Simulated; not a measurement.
## Molecular dynamics of BH4NO

The input (input.yaml):

```yaml
crystal:
  periodic: [false, false, false]
  atoms:
    - { symbol: B, position_ang: [0.096307, -0.194054, 0.153442] }
    - { symbol: "N", position_ang: [-0.02429, 0.041678, 1.521735] }
    - { symbol: H, position_ang: [-0.908796, 0.132079, 1.982228] }
    - { symbol: H, position_ang: [0.773997, 0.132967, 2.124423] }
    - { symbol: O, position_ang: [1.346535, -0.304632, -0.387919] }
    - { symbol: H, position_ang: [1.325239, -0.465415, -1.326024] }
    - { symbol: H, position_ang: [-0.897492, -0.294524, -0.517784] }
basis:
  gaussian: { orbitals: cc-pVDZ }
hamiltonian:
  xc: { name: BHLYP }
  dispersion: d4
md:
  timestep: 0.5
  n_steps: 100
  ensemble: nve
  temperature: 300.0
  initial_velocities: maxwell_boltzmann
  seed: 612253
```

Run as:

```bash
$ dft run input.yaml --threads 1 --pin off --max-ram 2048MiB --backend cpu --events-out ev --progress --plain --runs-dir out
```

It starts from a relaxed structure.

Output, in part (step lines, the closing report, with atoms numbered from 0):

```
md step     0: t =     0.00 fs  T =   300.0 K  F+E_penalty+E_count = -4279.03884262 eV  E_kin = 0.193890 eV  conserved = -4278.84495262 eV  (22 SCF iters)
[... lines left out ...]
Total energy: -4278.98447909 eV, -157.2497792066 hartree
Atom 0 at     0.114005    -0.200941     0.153874 Å, force    -0.081709     0.294638     0.930673 eV/Å
Atom 1 at    -0.029298     0.050749     1.544171 Å, force    -1.259505    -0.253134    -1.170616 eV/Å
Atom 2 at    -0.967155     0.137143     1.927431 Å, force     0.664727    -0.076890    -0.135922 eV/Å
Atom 3 at     0.693662     0.129686     2.217754 Å, force     0.570136     0.037396     0.260639 eV/Å
Atom 4 at     1.347832    -0.318709    -0.408424 Å, force     0.143018     0.122082     0.236782 eV/Å
Atom 5 at     1.307252    -0.306936    -1.357227 Å, force     0.017150    -0.152245    -0.157480 eV/Å
Atom 6 at    -0.881590    -0.283551    -0.516052 Å, force    -0.053817     0.028153     0.035925 eV/Å
Dipole moment:    -0.124714     0.056892     0.036323 e Å
```

The steps, from the saved trajectory:

```tsv
time (fs)	T (K)	potential energy less start (eV)	conserved less start (meV/atom)
0	300	0.000	0.00
1.5	232	0.045	0.12
3	154	0.095	0.17
4.5	134	0.108	0.08
6	93	0.135	0.16
7.5	114	0.121	0.15
9	182	0.077	0.03
10.5	161	0.091	0.12
12	142	0.103	0.13
13.5	139	0.104	0.05
15	78	0.145	0.17
16.5	91	0.136	0.16
18	164	0.088	0.03
19.5	151	0.097	0.12
21	139	0.105	0.14
22.5	152	0.096	0.05
24	106	0.126	0.15
25.5	102	0.129	0.16
27	156	0.094	0.07
28.5	168	0.086	0.13
30	199	0.066	0.13
31.5	235	0.042	0.03
33	171	0.084	0.12
34.5	115	0.121	0.18
36	139	0.104	0.09
37.5	152	0.097	0.13
39	181	0.078	0.12
40.5	213	0.057	0.04
42	161	0.091	0.12
43.5	115	0.121	0.13
45	101	0.129	0.10
46.5	86	0.140	0.16
48	132	0.109	0.14
49.5	207	0.060	0.05
```

All steps were run. The conserved energy stayed within 0.22 meV per atom of its start (net change 0.048 meV per atom), so the integration is sound. A run of 0.05 ps of so small a system gives no equilibrium averages.

The same pairs are bonded in the first frame and the last. Pairs count as bonded within 1.25 times the sum of covalent radii (0.12 Å more for H–H).

Last frame:

```xyz
7
Properties=species:S:1:pos:R:3
B 0.114 -0.201 0.154
N -0.029 0.051 1.544
H -0.967 0.137 1.927
H 0.694 0.130 2.218
O 1.348 -0.319 -0.408
H 1.307 -0.307 -1.357
H -0.882 -0.284 -0.516
```

Time of the run: 110 s on 1 thread of Intel(R) Xeon(R) Platinum 8488C (Sapphire Rapids), on a shared host, peak memory 0.13 GiB.
